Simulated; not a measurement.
Results of PBE0 (PAW) for antifluorite Na2Se.

Run with plane-wave cutoff 460 eV, 6×6×6 k mesh, Fermi–Dirac smearing 0.01 eV, scalar-relativistic PAW data made under PBE.

The direct gap at Γ against volume; x = 100 ln(V/26.009 Å³). One gap is withheld.

| V (Å³/atom) | x | gap (eV) |
|---|---|---|
| 24.890 | -4.40 | ? |
| 25.545 | -1.80 | 3.700 |
| 26.009 | 0.00 | 3.642 |
| 26.855 | 3.20 | 3.541 |
| 27.510 | 5.61 | 3.468 |

Task: Fit a straight line to the rows shown, give the volume deformation potential and predict the withheld gap.

Result: Means of the 4 rows: x̄ = 1.753, ȳ = 3.5878 eV. Σ(x − x̄)(y − ȳ) = -1.0234 and Σ(x − x̄)² = 32.667, so the slope is -0.0313 eV per unit of x, and dE_g/d ln V = -3.1 eV. At x = -4.40: 3.5878 + (-0.0313) × (-4.40 − (1.753)) = 3.780 eV. The run gives 3.786 eV, 0.006 eV above the line, as the curve bends the same way over all rows.

Spin–orbit coupling is not included.
